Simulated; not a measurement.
Input (RPA@PBE/cc-pVTZ):

Input:
```yaml
crystal:
  periodic: [false, false, false]
  atoms:
    - {symbol: F, position_ang: [-0.00000000, -0.00000000, -0.64654644]}
    - {symbol: F, position_ang: [0.00000000, 0.00000000, 0.64654644]}
basis:
  gaussian:
    orbitals: cc-pVTZ
hamiltonian:
  xc: pbe
total_charge: 1
magnetization: {spin_polarized: true, initial_magnetization: 1}
correlation: {method: rpa, electrons: outside_noble_gas}
```

Output:

```
Functional definition: PBE
integrals: 0.01 GiB planned
381 factors; integrals over basis functions are off by at most 1.5e-3 eV
mean field: 0.11 GiB planned
mean field evaluation 1: about -5409.3005 eV, gradient 2.9e1 eV
mean field evaluation 2: about -5409.3001 eV, gradient 2.9e1 eV
mean field evaluation 4: about -5411.0945 eV, gradient 1.3e0 eV
mean field evaluation 8: about -5411.0971 eV, gradient 9.6e-3 eV
mean field evaluation 16: about -5410.9625 eV, gradient 8.4e0 eV
mean field evaluation 32: about -5411.0971 eV, gradient 1.4e-6 eV
mean field -5411.09708501 eV, -198.8541501008 hartree, gradient 1.4e-6 eV, S^2 0.751291; 4 other end points of the search recorded, 0 dependent functions left out
2 core orbitals not correlated
reference -5392.33541336 eV, -198.1646713847 hartree; 7, 6 occupied and 51, 52 virtual orbitals, 381 factors
Total energy: -5413.58384125 eV, -198.9455367071 hartree
```
